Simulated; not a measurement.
An input:

```yaml
crystal:
  lattice:
    - [3.5222800764, 0.0, 0.0]
    - [-1.7611400383, 3.0503840254, 0.0]
    - [0.0, 0.0, 11.5037667297]
  atoms:
    - { symbol: Cm, position: [0.0, 0.0, 0.0], spin: 7.0 }
    - { symbol: Cm, position: [0.0, 0.0, 0.5], spin: 7.0 }
    - { symbol: Cm, position: [0.3333333333, 0.6666666667, 0.25], spin: -7.0 }
    - { symbol: Cm, position: [0.6666666667, 0.3333333333, 0.75], spin: -7.0 }
hamiltonian:
  xc: pbesol
  pseudopotentials:
    kind: paw
    paw:
      Cm: "pseudopotentials/Cm.paw"
basis:
  ecutwfc: 420
  fft_grid_basis: typed
kpoints:
  mp_grid: { grid: [10, 10, 3], shift: [0, 0, 0] }
magnetization:
  spin_polarized: true
scf:
  occupations: { method: fermi_dirac, width: 0.05 }
relax:
  max_steps: 60
  f_tol: 0.01
  cell: { fix: [volume] }
```

and its output:

```
Warning: the record states the generating functional pbe (its physics header spells it `PBE`), which answers neither for hamiltonian.xc's functional nor for the pbesol family's — results may be inconsistent (PPs are generated against a specific XC)
Engine: dft, x86_64-unknown-linux-gnu
Pseudopotentials: kind: paw
Pseudopotential: Cm, paw, valence charge 18, recommended cutoff 420 eV (normal) 
Functional definition: PBEsol
  exchange = pbesol_x
  correlation = pbesol_c
Crystal: 4 atoms, lattice volume = 123.600 Å³
Basis set: ecut = 420 eV, 2385 PW (Γ), exchange–correlation on 48×48×160 points (8 copies of the dense FFT grid, shifted against one another)
Bands: 60, of which v1, the nominal top of the filled ones, is band 36 counted from 1 (35 counted from 0)
Symmetry: 24 space group operations
Space group: P63/mmc (ITA 194), of the structure as read, at distance tolerance 5.0e-5 Å
Magnetic group: BNS 194.263 (UNI 1493), of the structure as read, at distance tolerance 5.0e-5 Å
k-points: 28 of 300
Non-local potential: Cm, projectors of the file, l = 0: 3, l = 1: 2, l = 2: 2, l = 3: 3
PAW form: soft (Blöchl's): semilocal exchange-correlation on the pseudo side does not see the compensation charge
PAW frozen core: Cm, regenerated for the run's functional, and the local potential with it (the file was generated under x = pbe(κ = 0.804, μ = 0.2195149727645171), c = pbe(β = 0.06672455060314922))
PAW one-centre angular grid: Cm, 590 points (default); XC on 64 Gauss nodes
Initial density: superposition of atomic densities (chi_scale 0.1, normalization cell)
Starting moments: Σ|m| = 28 μB on 4 of 4 sites
Starting magnetic order: compensated ferrimagnet; no operation exchanges its spin sublattices
Initial wavefunctions: pseudopotential atomic-orbital guess
Functional: x = pbesol(κ = 0.804, μ = 0.12345679012345678), c = pbesol(β = 0.046)
iter 1 solved again at ethr=8.32e-4 eV; its pass at ethr=3.10e-3 eV (dr2=5.99e-1 eV) is discarded
SCF iter   1: F=—  HF=-63975.175302 eV  |F-HF|=—  |Δ(HF+E_count)|=         —  Δρ=1.31e-2 (↑1.30e-2 ↓1.31e-2)  dr2=6.01e-1  dr2_m=7.05e-2  M=0.027 μB ∫|m|=28.218 μB  β_m=0.30  ethr=8.32e-4  ⟨swp⟩=1.8  Hψ=14328  notcnv=0
Mixer restart at iter 1: flushing history
spin=Collinear: Kerker preconditioning applied to the charge; magnetization (m = ρ↑ − ρ↓) channel mixes plain (no charge-response kernel on spin).
SCF iter   2: F=—  HF=-63975.105100 eV  |F-HF|=—  |Δ(HF+E_count)|=   7.02e-2  Δρ=8.69e-3 (↑8.63e-3 ↓8.69e-3)  dr2=3.00e-1  dr2_m=2.70e-2  M=0.032 μB ∫|m|=28.343 μB  β_m=0.60  ethr=8.32e-4  ⟨swp⟩=2.0  Hψ=4587  notcnv=0
SCF iter   3: F=—  HF=-63975.023137 eV  |F-HF|=—  |Δ(HF+E_count)|=   8.20e-2  Δρ=1.79e-3 (↑1.79e-3 ↓1.78e-3)  dr2=1.48e-2  dr2_m=1.41e-3  M=0.049 μB ∫|m|=28.625 μB  β_m=0.70  ethr=4.17e-4  ⟨swp⟩=2.3  Hψ=6036  notcnv=0  defer=28
...
SCF iter   7: F=—  HF=-63975.053979 eV  |F-HF|=—  |Δ(HF+E_count)|=  2.18e-11  Δρ=4.08e-8 (↑4.08e-8 ↓4.00e-8)  dr2=1.92e-12  dr2_m=1.35e-12  M=0.106 μB ∫|m|=28.563 μB  β_m=0.96  ethr=1.00e-12  ⟨swp⟩=1.0  Hψ=3360  notcnv=0
SCF iter   8: F=-63975.053979 eV  HF=-63975.053979 eV  |F-HF|=1.46e-11  |Δ(HF+E_count)|=  7.28e-12  Δρ=2.98e-8 (↑2.98e-8 ↓2.43e-8)  dr2=3.48e-12  dr2_m=9.60e-14  M=0.106 μB ∫|m|=28.563 μB  ethr=1.00e-12  ⟨swp⟩=2.0  Hψ=8568  notcnv=0
SCF 4 converged in 8 iterations: F = -63975.053979 eV  dr2 = 3.48e-12
relax step   4: F+E_penalty+E_count = -63975.05397861 eV  Δ(F+E_penalty+E_count) = -1.506e-5 eV  max|allowed force component| = 9.252e-18 eV/Å  Δτ_max = 0.0000 Å  P = -4.005 GPa  Ω = 123.600 Å³  fix = [volume]  reactions: volume -4.005 GPa  stress off target by 6.80e-3 GPa on what of the cell is left free  SCF on the basis re-selected at this cell (its energy is not comparable with the rows above)  (8 SCF iters)
basis re-selected at this cell: Δ(F+E_penalty+E_count) = -1.506e-5 eV, ΔP = -0.001 GPa vs the last step (what re-selecting the basis moved, of the pressure what is left beyond the Pulay correction that the steps carried, after the strain that the cell walked since its last selection, with what the two solves' SCF thresholds leave and, on support functions, any second-order correction that the steps lacked; it is no measure of the basis error at this ecutwfc). This SCF's stress stands 6.80e-3 GPa from its target on what of the cell is left free (relax.cell.stress_tol is 5.00e-2 GPa) and its largest allowed force component is 9.25e-18 eV/Å (relax.f_tol is 1.00e-2 eV/Å): within both
SCF converged after 8 iterations
Magnetization: 0.1062 μB (36.0531 up, 35.9469 down)
Absolute magnetization: 28.5627 μB (∫|ρ↑−ρ↓|, with the PAW one-centre terms)
Spin contamination: 14.0203 ħ² per cell (⟨S²⟩ above its minimum at these occupations)
Per-site moments (μB) at R_I (Å): [(6.9472994870094755, 1.4376952558351206), (6.947299487009477, 1.43769525583512), (-6.913350591501715, 1.4376952558351206), (-6.913350591501713, 1.43769525583512)]
Free energy (F): -63975.053979 eV
Harris-Foulkes:  -63975.053979 eV  (|F-HF|=1.46e-11)
Internal energy: -63975.011072 eV  (E = F + TS)
E sigma→0 (E₀):  -63975.032525 eV
Entropy (-TS):   -0.042907 eV (-10.727 meV/atom)
Fermi energy:    15.016609 eV
--- Per-component energies (eV) ---
  E_band       = 96.492099
  E_kinetic    = 1429.773055
  E_local      = -7076.012923  (includes V_loc(G=0)·N_el)
  E_nonlocal   = 3135.771273
  E_hartree    = 2644.588053
  E_xc         = -698.647773
  E_vxc        = -766.548618  (∫ρ·V_xc dr)
  E_paw        = -54824.496492  (= ΣΔE_a)
  E_vpaw       = -1915.666607  (= ΣTr[D̂ρ^β])
  E_aug_tail   = 0.000006  (compensation charges beyond the density's cutoff)
  E_ewald      = -8586.992826
  E_core_change = 1.006554  (= ΣΔE_core)
  E_smearing   = -0.042907  (= −TS)
  E_closure    = 0.000000  (closes the sum)
  Σ components = -63975.053979   (vs F -63975.053979, Δ=0.00e0)
--- Forces (eV/Å), atoms counted from 1 ---
  atom   1  Cm    -0.00000000     0.00000000    -0.00000000
  atom   2  Cm    -0.00000000    -0.00000000     0.00000000
  atom   3  Cm     0.00000000    -0.00000000    -0.00000000
  atom   4  Cm     0.00000000     0.00000000     0.00000000
  max |Σ_I F_I| component: 6.94e-18 eV/Å
--- Stress (GPa, compression-positive) ---
       -4.008762       0.000000      -0.000000
        0.000000      -4.008762       0.000000
       -0.000000       0.000000      -3.998568
  P = ⅓ Tr σ = -4.0054 GPa (-40.054 kbar)
--- Relaxed structure (3 steps of the walk, 3 accepted, 1 SCFs on fresh bases) ---
  F+E_penalty+E_count = -63975.05397861 eV   max|allowed force component| = 9.252e-18 eV/Å   (the final SCF, on the basis selected at the relaxed cell)
  cell:  # Å, volume = 123.6000 Å³
    - [3.5604740105033694, 5.8361153824019e-11, 0.0]
    - [-1.7802370053022267, 3.0834609425809996, 0.0]
    - [0.0, 0.0, 11.258283977049095]
  atoms:
    - { symbol: Cm, position: [2.847166473490367e-34, 2.3281877333108157e-34, 0.0] }
    - { symbol: Cm, position: [3.0268480321649075e-34, 2.459723763441014e-34, 0.5000000000000001] }
    - { symbol: Cm, position: [0.3333333333333333, 0.6666666666666666, 0.25000000000000006] }
    - { symbol: Cm, position: [0.6666666666666667, 0.3333333333333333, 0.75] }
```

Open f shells have many self-consistent states, so the state found may not be the lowest.

Timing: the PBEsol relaxation behind this (4 atoms in its input) took 13 s of wall time on 4 threads (processor not recorded). The program was a development build.
